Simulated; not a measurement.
**Ca: response to a displaced atom**

Aim: deform Ca (atom 2 (Ca) moved by (0.115, 0.115, 0.115) Å) and compute stress, forces and field gradients with LAPW, PAW and all-electron datasets made for the crystal.

Program: an electronic-structure code. Level of theory: DFT PBE, scalar-relativistic. These are calculated values, not measurements.

1 further run of the same task is left out (set aside as unsound or not needed).

### Step 1. Starting point

The structure is cubic, space group Fd-3m (No. 227). Conventional cell: a = 8.604 Å, b = 8.604 Å, c = 8.604 Å, α = 90.00°, β = 90.00°, γ = 90.00°. Ca (site symmetry -43m) has 4 Ca at 3.73 Å as nearest neighbours.

Structure file:

```
CELL_PARAMETERS angstrom
0.00000 4.30210 4.30210
4.30210 0.00000 4.30210
4.30210 4.30210 0.00000
ATOMIC_POSITIONS crystal
Ca 0.00000 0.00000 0.00000
Ca 0.25000 0.25000 0.25000
```

Atoms are numbered in the order of the input: Ca1, Ca2.

### Step 2. The deformed structure

Space group Fd-3m before, R-3m after.

### Step 3. All-electron LAPW

Contents of input.yaml:

```yaml
crystal:
  lattice:
    - [0.0, 4.3020958146, 4.3020958146]
    - [4.3020958146, 0.0, 4.3020958146]
    - [4.3020958146, 4.3020958146, 0.0]
  atoms:
    - { symbol: Ca, position: [0.0, 0.0, 0.0] }
    - { symbol: Ca, position: [0.2634202032, 0.2634202032, 0.2634202032] }
kpoints:
  mp_grid: { grid: [11, 11, 11] }
scf:
  occupations: { method: fermi_dirac, width: 0.05 }
hamiltonian:
  xc: pbe
  pseudopotentials: { kind: all_electron, lapw: { basis_error: 0.0005 } }
output:
  forces: true
  stress: true
  eigenvalues: true
```

Log, cut to the lines that bear on the results:

```text
LAPW: plane waves up to 5.299 Å⁻¹, error target 5.0e-4 eV per atom; small_component_spin mean_spin; Ca in spheres of 1.832 Å, 10 of its electrons in bands, Dirac shells []
[...]
Pseudopotentials: kind: all_electron
Pseudopotential: Ca, LAPW, valence charge 10, Koelling and Harmon's equation, gaussian nucleus
Functional definition: PBE
[...]
Crystal: 2 atoms, lattice volume = 159.247 Å³
Basis set: ecut = 106.98993631924789 eV, 411 PW (Γ), exchange–correlation at level 2
Bands: 14, of which v1, the nominal top of the filled ones, is band 10 counted from 1 (9 counted from 0)
Symmetry: 12 space group operations
Space group: R-3m (ITA 166), of the structure as read, at distance tolerance 5.4e-5 Å
k-points: 146 of 1331
[...]
SCF iter   1: F=—  HF=-37026.820628 eV  |F-HF|=—  |Δ(HF+E_count)|=         —  Δρ=3.26e-3  dr2=2.60e-2  ethr=1.28e-4  ⟨swp⟩=3.2  Hψ=15812  notcnv=0
[...]
the basis was enlarged: its passes take 215.8 KiB over the memory plan, 1 of 1 planned eigensolver slots
[...]
SCF iter   8: F=-37026.841283 eV  HF=-37026.841283 eV  |F-HF|=1.24e-8  |Δ(HF+E_count)|=   2.36e-7  Δρ=3.23e-6  dr2=6.37e-8  ethr=5.55e-9  ⟨swp⟩=3.0  Hψ=7314  notcnv=0
[...]
SCF converged after 8 iterations
Free energy (F): -37026.841283 eV
[...]
E sigma→0 (E₀):  -37026.826886 eV
Entropy (-TS):   -0.028792 eV (-14.396 meV/atom)
Fermi energy:    1.676897 eV
[...]
--- Forces (eV/Å), atoms counted from 1 ---
  atom   1  Ca     0.09098372     0.09098372     0.09098372
  atom   2  Ca    -0.09098372    -0.09098372    -0.09098372
[...]
--- Stress (GPa, compression-positive) ---
        0.043605      -0.372863      -0.372863
       -0.372863       0.043605      -0.372863
       -0.372863      -0.372863       0.043605
  P = ⅓ Tr σ = 0.0436 GPa (0.436 kbar)
--- Band table (eV; the first three rows and the last of 146) ---
  k-point 0: bands = ["-41.5360", "-41.5188", "-22.5207", "-22.5207", "-22.5019", "-22.4719", "-22.4439", "-22.4439", "-1.3196", "2.2805", "2.2901", "2.2901", "2.5187", "2.5187"]
[...]
```

Wall time 24 s (1 thread, shared host).

In short: pressure 0.04 GPa; no gap; largest force 0.158 eV/Å.

### Step 4. PAW on the default files

input.yaml, as its differences from that of step 3:

```diff
@@ -14,3 +14,3 @@
   xc: pbe
-  pseudopotentials: { kind: all_electron, lapw: { basis_error: 0.0005 } }
+  pseudopotentials: { kind: paw }
 output:
@@ -19 +19,2 @@
   eigenvalues: true
+  efg: { contact_densities: true }
```

Log, cut to the lines that bear on the results:

```text
[...]
Pseudopotentials: kind: paw
Pseudopotential: Ca, paw, valence charge 10, recommended cutoff 420 eV (normal)
[... 1 set-up line as earlier in the session ...]
[...]
Crystal: 2 atoms, lattice volume = 159.247 Å³
Basis set: ecut = 420 eV, 3119 PW (Γ), exchange–correlation on 90×90×90 points (8 copies of the dense FFT grid, shifted against one another)
Bands: 14, of which v1, the nominal top of the filled ones, is band 10 counted from 1 (9 counted from 0)
[... 2 set-up lines as earlier in the session ...]
k-points: 146 of 1331
[...]
SCF iter   1: F=—  HF=-3631.626205 eV  |F-HF|=—  |Δ(HF+E_count)|=         —  Δρ=2.30e-3  dr2=3.74e-2  ethr=1.77e-3  ⟨swp⟩=7.4  Hψ=13589  notcnv=0
[...]
--- Forces (eV/Å), atoms counted from 1 ---
  atom   1  Ca     0.09099767     0.09099767     0.09099767
  atom   2  Ca    -0.09099767    -0.09099767    -0.09099767
[...]
--- Stress (GPa, compression-positive) ---
        0.043249      -0.372949      -0.372949
       -0.372949       0.043249      -0.372949
       -0.372949      -0.372949       0.043249
  P = ⅓ Tr σ = 0.0432 GPa (0.432 kbar)
--- PAW observables at the nuclei: V_zz in 10²¹ V/m², potentials from the cell's mean, atoms counted from 1 ---
  atom   1  Ca V_zz =    +0.296515   η = 0.0000   by run symmetry: allowed
            electrostatic potential = -2204.878875 V   contact ρ = 41265.811044 e/Å³
  atom   2  Ca V_zz =    +0.296515   η = 0.0000   by run symmetry: allowed
            electrostatic potential = -2204.878875 V   contact ρ = 41265.811044 e/Å³
--- Band table (eV; the first three rows and the last of 146) ---
  k-point 0: bands = ["-41.6868", "-41.6696", "-22.6736", "-22.6736", "-22.6548", "-22.6248", "-22.5968", "-22.5968", "-1.4723", "2.1277", "2.1374", "2.1374", "2.3661", "2.3661"]
[...]
```

It took 17 s on 1 thread, shared host.

In short: pressure 0.04 GPa; no gap; largest force 0.158 eV/Å; Vzz Ca1 0.30 (η = 0.00) (10²¹ V/m²).

### Step 5. All-electron PAW on datasets made for the crystal

input.yaml, as its differences from that of step 4:

```diff
@@ -14,3 +14,3 @@
   xc: pbe
-  pseudopotentials: { kind: paw }
+  pseudopotentials: { kind: all_electron, datasets: crystal }
 output:
```

Log, cut to the lines that bear on the results:

```text
[...]
band count auto-derived: 15 (N_el = 20.0; filled up to band 10; 14 by the electrons, moments and atoms)
[...]
[... 1 set-up line as earlier in the session ...]
Pseudopotential: Ca, paw, valence charge 10, recommended cutoff 180 eV (normal), Koelling and Harmon's equation, gaussian nucleus
[... 1 set-up line as earlier in the session ...]
[...]
Crystal: 2 atoms, lattice volume = 159.247 Å³
Basis set: ecut = 180 eV, 893 PW (Γ), exchange–correlation on 54×54×54 points (8 copies of the dense FFT grid, shifted against one another)
Bands: 15, of which v1, the nominal top of the filled ones, is band 10 counted from 1 (9 counted from 0)
[... 2 set-up lines as earlier in the session ...]
k-points: 146 of 1331
[...]
--- Forces (eV/Å), atoms counted from 1 ---
  atom   1  Ca     0.09095120     0.09095120     0.09095120
  atom   2  Ca    -0.09095120    -0.09095120    -0.09095120
[...]
--- Stress (GPa, compression-positive) ---
        0.042993      -0.372900      -0.372900
       -0.372900       0.042993      -0.372900
       -0.372900      -0.372900       0.042993
  P = ⅓ Tr σ = 0.0430 GPa (0.430 kbar)
--- PAW observables at the nuclei: V_zz in 10²¹ V/m², potentials from the cell's mean, atoms counted from 1 ---
  atom   1  Ca V_zz =    +0.296793   η = 0.0000   by run symmetry: allowed
            electrostatic potential = -2204.882541 V   contact ρ = 41310.167047 e/Å³
  atom   2  Ca V_zz =    +0.296793   η = 0.0000   by run symmetry: allowed
            electrostatic potential = -2204.882541 V   contact ρ = 41310.167047 e/Å³
--- Band table (eV; the first three rows and the last of 146) ---
  k-point 0: bands = ["-41.5357", "-41.5185", "-22.5205", "-22.5205", "-22.5016", "-22.4716", "-22.4437", "-22.4437", "-1.3197", "2.2804", "2.2900", "2.2900", "2.5187"]
[...]
```

Run time: 46 s. Hardware: 1 thread, shared host.

This run gives: pressure 0.04 GPa; largest force 0.158 eV/Å; Vzz Ca1 0.30 (η = 0.00) (10²¹ V/m²).

### Step 6. Stress and forces compared

Stress (GPa, compression positive):

| method | xx | yy | zz | yz | xz | xy |
| --- | --- | --- | --- | --- | --- | --- |
| LAPW | 0.04 | 0.04 | 0.04 | -0.37 | -0.37 | -0.37 |
| PAW | 0.04 | 0.04 | 0.04 | -0.37 | -0.37 | -0.37 |
| crystal datasets | 0.04 | 0.04 | 0.04 | -0.37 | -0.37 | -0.37 |

Forces (eV/Å):

| atom | LAPW x | LAPW y | LAPW z | PAW x | PAW y | PAW z | crystal datasets x | crystal datasets y | crystal datasets z |
| --- | --- | --- | --- | --- | --- | --- | --- | --- | --- |
| Ca1 | 0.091 | 0.091 | 0.091 | 0.091 | 0.091 | 0.091 | 0.091 | 0.091 | 0.091 |
| Ca2 | -0.091 | -0.091 | -0.091 | -0.091 | -0.091 | -0.091 | -0.091 | -0.091 | -0.091 |

| method | pressure (GPa) | largest force (eV/Å) | Vzz Ca1 (10²¹ V/m²) | SCF cycles, all passes | time |
| --- | --- | --- | --- | --- | --- |
| LAPW | 0.04 | 0.158 | – | 8 | 24 s |
| PAW | 0.04 | 0.158 | 0.30 | 7 | 17 s |
| crystal datasets | 0.04 | 0.158 | 0.30 | 9 | 46 s |

### Step 7. Results

| quantity | value |
| --- | --- |
| pressure | LAPW 0.04, PAW 0.04, crystal datasets 0.04 GPa |
| largest shear or deviatoric stress (LAPW) | 0.37 GPa |
| force on Ca2 along the move | -0.158 eV/Å |

**Reading.** The force on Ca2 points against the move, a stiffness of 0.79 eV/Å² with all periodic images moving together. No run of the undeformed cell stands beside it, so the pressure holds what the given cell had before the change. PAW: stress within 0.01 GPa of LAPW, forces within 1 meV/Å. Crystal datasets: stress within 0.01 GPa of LAPW, forces within 1 meV/Å.
